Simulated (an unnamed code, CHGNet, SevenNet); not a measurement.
## How the lattice parameter c of chalcopyrite AgAlS₂ moves with the method

No measured value is used here.

```json
[
 {"level (code)": "CHGNet 0.3.0", "value (Å)": "10.350"},
 {"level (code)": "SevenNet-0", "value (Å)": "10.433"},
 {"level (code)": "SevenNet-l3i5", "value (Å)": "10.520"},
 {"level (code)": "LDA (unnamed code)", "value (Å)": "___"},
 {"level (code)": "PBE-D3(BJ) (unnamed code)", "value (Å)": "10.326"},
 {"level (code)": "r²SCAN+rVV10 (unnamed code)", "value (Å)": "___"}
]
```

Task: What belongs in the gaps?

Result: 
- LDA (unnamed code), value (Å): 10.408
- r²SCAN+rVV10 (unnamed code), value (Å): 10.293

Cutoffs differ between the levels. The unnamed code's density-functional and Hartree–Fock values are scalar-relativistic unless marked +SOC, with PAW data made under PBE.

Machine-learned potentials (CHGNet 0.3.0, SevenNet-0, SevenNet-l3i5) are trained on DFT data: a solid inside that data is no test of them.
